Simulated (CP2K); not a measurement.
**SOS-MP2/IGLO-II (density fitting, minimax 0, ngrids 4, quadrature points 8) run of SiH3Cl (SiClH3)**

What is the energy change on altering one bond length of SiH3Cl (SiClH3) at SOS-MP2/IGLO-II (density fitting, minimax 0, ngrids 4, quadrature points 8)? 

The calculation is run with CP2K 2026.2.

2 further runs of the same task are left out: 2 for a known fault of the program.

**1. The system as given**

SiH3Cl: 5 atoms, total charge 0, spin state singlet. As SMILES, `[H][Si]([H])([H])Cl`. The coordinates come from a GFN2-xTB relaxation.

Bond lengths: Si1–Cl2 2.010 Å, Si1–H3 1.458 Å, Si1–H4 1.458 Å, Si1–H5 1.458 Å. Angles: Cl2–Si1–H3 108.3°, Cl2–Si1–H4 108.2°, Cl2–Si1–H5 108.0°, H3–Si1–H4 110.8°, H3–Si1–H5 110.8°, H4–Si1–H5 110.7°.

**2. A single-point energy at SOS-MP2/IGLO-II (density fitting, minimax 0, ngrids 4, quadrature points 8)**

mol.inp reads:

```
&FORCE_EVAL
  METHOD QUICKSTEP
  &DFT
    BASIS_SET_FILE_NAME EMSL_BASIS_SETS
    POTENTIAL_FILE_NAME POTENTIAL
    AUTO_BASIS RI_AUX LARGE
    SORT_BASIS EXP
    &QS
      METHOD GAPW
      EPS_DEFAULT 1.0E-10
    &END QS
    &MGRID
      CUTOFF 220
      REL_CUTOFF 50
      NGRIDS 4
    &END MGRID
    &POISSON
      PERIODIC NONE
      POISSON_SOLVER ANALYTIC
    &END POISSON
    &SCF
      SCF_GUESS ATOMIC
      EPS_SCF 1.0E-06
      MAX_SCF 100
      ADDED_MOS 3
      &DIAGONALIZATION
        ALGORITHM STANDARD
      &END DIAGONALIZATION
      &MIXING
        METHOD DIRECT_P_MIXING
        ALPHA 0.4
      &END MIXING
    &END SCF
    &XC
      &XC_FUNCTIONAL NONE
      &END XC_FUNCTIONAL
      &HF
        FRACTION 1
        &SCREENING
          EPS_SCHWARZ 1.0E-09
        &END SCREENING
        &MEMORY
          MAX_MEMORY 1050
        &END MEMORY
      &END HF
      &WF_CORRELATION
        &RI_SOS_MP2
          QUADRATURE_POINTS 8
        &END RI_SOS_MP2
        SCALE_S 1.3
        MEMORY 900
        &INTEGRALS
          ERI_METHOD OS
        &END INTEGRALS
        &LOW_SCALING
        &END LOW_SCALING
      &END WF_CORRELATION
    &END XC
    &PRINT
      &MOMENTS
        PERIODIC F
        REFERENCE COM
        MAX_MOMENT 1
      &END MOMENTS
      &MO ON
        ENERGIES T
        OCCUPATION_NUMBERS T
        NDIGITS 6
        &EACH
          QS_SCF 0
        &END EACH
        ADD_LAST NUMERIC
      &END MO
      &HIRSHFELD OFF
      &END HIRSHFELD
    &END PRINT
  &END DFT
  &SUBSYS
    &CELL
      ABC 10.5 10.8 10.9
      PERIODIC NONE
    &END CELL
    &COORD
      Si     0.000290     0.001940    -0.129410
      Cl     0.010690    -0.020840     1.880630
      H      1.382330     0.011210    -0.594910
      H     -0.700750     1.203700    -0.566480
      H     -0.692550    -1.196020    -0.589840
    &END COORD
    &TOPOLOGY
      &CENTER_COORDINATES
      &END CENTER_COORDINATES
    &END TOPOLOGY
    &KIND Si
      BASIS_SET IGLO-II
      POTENTIAL ALL
    &END KIND
    &KIND Cl
      BASIS_SET IGLO-II
      POTENTIAL ALL
    &END KIND
    &KIND H
      BASIS_SET IGLO-II
      POTENTIAL ALL
    &END KIND
  &END SUBSYS
&END FORCE_EVAL

&GLOBAL
  PROJECT mol
  RUN_TYPE ENERGY
  PRINT_LEVEL MEDIUM
&END GLOBAL
```

Launch:

```
$ OMP_NUM_THREADS=1 cp2k.psmp -i mol.inp -o mol.out
```

Standard output:

```text
CP2K| version string:                                       CP2K version 2026.2
[...]
 GLOBAL| Method name                                                        CP2K
[...]
 GLOBAL| Run type                                                         ENERGY
[...]
 DFT| Spin restricted Kohn-Sham (RKS) calculation                            RKS
 DFT| Multiplicity                                                             1
[...]
 DFT| Charge                                                                   0
[...]
 QS| Method:                                                                GAPW
[...]
 QS| Density cutoff [a.u.]:                                                110.0
[...]
 QS| Relative density cutoff [a.u.]:                                        25.0
[...]
                             - Atoms:                                          5
[...]
                             - Spherical basis functions:                     88
[...]
 Number of electrons:                                                         34
[...]
     1 P_Mix/Diag. 0.40E+00    2.6     0.49663897      -750.3362284342 -7.50E+02
[...]
    14 DIIS/Diag.  0.12E-06    0.4     0.00000008      -750.1813257257 -1.71E-12
  *** SCF run converged in    14 steps ***
[...]
  Overlap energy of the core charge distribution:               0.00000019713698
  Self energy of the core charge distribution:               -328.73425551804496
  Core Hamiltonian energy:                                   -425.98321699515236
  Hartree energy:                                              83.56619692880035
  Exchange-correlation energy:                                  0.00000000000000
  Hartree-Fock Exchange energy:                               -49.06198629912925
[...]
                     Mulliken Population Analysis
 #  Atom  Element  Kind  Atomic population                           Net charge
       1     Si       1         13.022480                              0.977520
       2     Cl       2         17.410622                             -0.410622
       3     H        3          1.188911                             -0.188911
       4     H        3          1.189074                             -0.189074
       5     H        3          1.188913                             -0.188913
 # Total charge                             34.000000                  0.000000
[...]
  Dipole moment [Debye]
    X= -0.7510571E-03 Y=  0.1704635E-01 Z= -0.1272825E+01  Total=      1.2729398
[...]
 ENERGY| Total FORCE_EVAL ( QS ) energy [hartree]           -750.774543037602939
[...]
```

It took 13 s on 1 thread of Arm Neoverse V2, shared host; peak memory 0.62 GiB.

**3. The distorted shape, same level**

mol.inp reads:

```
&GLOBAL
 PROJECT mol
 RUN_TYPE ENERGY
 PRINT_LEVEL MEDIUM
&END GLOBAL

&FORCE_EVAL
 METHOD Quickstep
 &DFT
  BASIS_SET_FILE_NAME EMSL_BASIS_SETS
  POTENTIAL_FILE_NAME POTENTIAL
  AUTO_BASIS RI_AUX LARGE
  SORT_BASIS EXP
  CHARGE 0
  MULTIPLICITY 1
  &QS
   METHOD GAPW
   EPS_DEFAULT 1.0E-10
  &END QS
  # plane-wave cutoff in Ry
  &MGRID
   CUTOFF 220
   REL_CUTOFF 50
   NGRIDS 4
  &END MGRID
  # isolated system
  &POISSON
   PERIODIC NONE
   POISSON_SOLVER ANALYTIC
  &END POISSON
  # SCF settings
  &SCF
   SCF_GUESS ATOMIC
   EPS_SCF 1.0E-06
   MAX_SCF 100
   ADDED_MOS 3
   &DIAGONALIZATION
    ALGORITHM STANDARD
   &END DIAGONALIZATION
   &MIXING
    METHOD DIRECT_P_MIXING
    ALPHA 0.4
   &END MIXING
  &END SCF
  &XC
   &XC_FUNCTIONAL NONE
   &END XC_FUNCTIONAL
   # exact exchange
   &HF
    FRACTION 1
    &SCREENING
     EPS_SCHWARZ 1.0E-09
     SCREEN_ON_INITIAL_P F
    &END SCREENING
    &INTERACTION_POTENTIAL
     POTENTIAL_TYPE COULOMB
    &END INTERACTION_POTENTIAL
    &MEMORY
     MAX_MEMORY 1050
    &END MEMORY
   &END HF
   # correlation from orbitals
   &WF_CORRELATION
    &RI_SOS_MP2
     QUADRATURE_POINTS 8
    &END RI_SOS_MP2
    SCALE_S 1.3
    MEMORY 900
    &INTEGRALS
     ERI_METHOD OS
    &END INTEGRALS
    &LOW_SCALING
    &END LOW_SCALING
   &END WF_CORRELATION
  &END XC
  &PRINT
   &MOMENTS
    PERIODIC F
    REFERENCE COM
    MAX_MOMENT 1
   &END MOMENTS
   &MO ON
    ENERGIES T
    OCCUPATION_NUMBERS T
    NDIGITS 6
    &EACH
     QS_SCF 0
    &END EACH
    ADD_LAST NUMERIC
   &END MO
   &HIRSHFELD OFF
   &END HIRSHFELD
  &END PRINT
 &END DFT
 &SUBSYS
  &CELL
   ABC [angstrom] 11.2 12 11.3
   PERIODIC NONE
  &END CELL
  &COORD
   Si     0.701353    -1.199860     0.307674
   Cl     0.711753    -1.222640     2.317714
   H      2.083393    -1.190590    -0.157826
   H     -0.700750     1.203700    -0.566480
   H      0.008513    -2.397820    -0.152756
  &END COORD
  &TOPOLOGY
   &CENTER_COORDINATES
   &END CENTER_COORDINATES
  &END TOPOLOGY
  &KIND Si
   BASIS_SET IGLO-II
   POTENTIAL ALL
  &END KIND
  &KIND Cl
   BASIS_SET IGLO-II
   POTENTIAL ALL
  &END KIND
  &KIND H
   BASIS_SET IGLO-II
   POTENTIAL ALL
  &END KIND
 &END SUBSYS
&END FORCE_EVAL
```

Launch:

```
$ OMP_NUM_THREADS=1 cp2k.psmp mol.inp > mol.out
```

Standard output:

```text
CP2K| version string:                                       CP2K version 2026.2
[...]
 GLOBAL| Method name                                                        CP2K
[...]
 GLOBAL| Run type                                                         ENERGY
[...]
 DFT| Spin restricted Kohn-Sham (RKS) calculation                            RKS
 DFT| Multiplicity                                                             1
[...]
 DFT| Charge                                                                   0
[...]
 QS| Method:                                                                GAPW
[...]
 QS| Density cutoff [a.u.]:                                                110.0
[...]
 QS| Relative density cutoff [a.u.]:                                        25.0
[...]
                             - Atoms:                                          5
[...]
                             - Spherical basis functions:                     88
[...]
 Number of electrons:                                                         34
[...]
     1 P_Mix/Diag. 0.40E+00    2.5     0.44540548      -750.0511892565 -7.50E+02
[...]
    14 DIIS/Diag.  0.25E-06    0.4     0.00000018      -750.0311226903 -7.50E-12
  *** SCF run converged in    14 steps ***
[...]
  Overlap energy of the core charge distribution:               0.00000013693608
  Self energy of the core charge distribution:               -328.73425551804496
  Core Hamiltonian energy:                                   -426.37664595503844
  Hartree energy:                                              83.94409128295011
  Exchange-correlation energy:                                  0.00000000000000
  Hartree-Fock Exchange energy:                               -48.82050738082618
[...]
                     Mulliken Population Analysis
 #  Atom  Element  Kind  Atomic population                           Net charge
       1     Si       1         13.062537                              0.937463
       2     Cl       2         17.337194                             -0.337194
       3     H        3          1.109226                             -0.109226
       4     H        3          1.382182                             -0.382182
       5     H        3          1.108861                             -0.108861
 # Total charge                             34.000000                 -0.000000
[...]
  Dipole moment [Debye]
    X=  0.2088372E+01 Y= -0.3570209E+01 Z=  0.3381680E+00  Total=      4.1499458
[...]
 ENERGY| Total FORCE_EVAL ( QS ) energy [hartree]           -750.638112128184844
[...]
```

It took 14 s on 1 thread of Arm Neoverse V2, shared host; peak memory 0.66 GiB.

**4. What came out**

At SOS-MP2/IGLO-II (density fitting, minimax 0, ngrids 4, quadrature points 8):

| quantity | value |
| --- | --- |
| first shape: total energy | -750.77454 Eh |
| first shape: dipole moment (of the density that the program reports) | 1.27 D |
| first shape: HOMO energy (Hartree–Fock orbitals) | -12.36 eV |
| first shape: LUMO energy (Hartree–Fock orbitals) | 3.56 eV |
| first shape: HOMO–LUMO gap (Hartree–Fock orbitals) | 15.93 eV |
| first shape: correlation energy | -593.2 mEh |
| distorted shape: total energy | -750.63811 Eh |
| distorted shape: dipole moment (of the density that the program reports) | 4.15 D |
| distorted shape: HOMO energy (Hartree–Fock orbitals) | -9.19 eV |
| distorted shape: LUMO energy (Hartree–Fock orbitals) | -1.02 eV |
| distorted shape: HOMO–LUMO gap (Hartree–Fock orbitals) | 8.18 eV |
| distorted shape: correlation energy | -607.0 mEh |
| energy change with the Si1–H4 bond stretched from 1.458 to 2.917 Å | 3.712 eV |

**Reading.** One bond (distorted shape) is far stretched, which a spin-restricted single reference describes badly; perturbation theory on it can break down and give far too much correlation. With the Si1–H4 bond stretched from 1.458 to 2.917 Å the energy rises by 3.71 eV (358 kJ/mol). The first shape isn't relaxed at this level, so the change isn't measured from a minimum. A restricted reference can't describe the breaking bond well at this length.
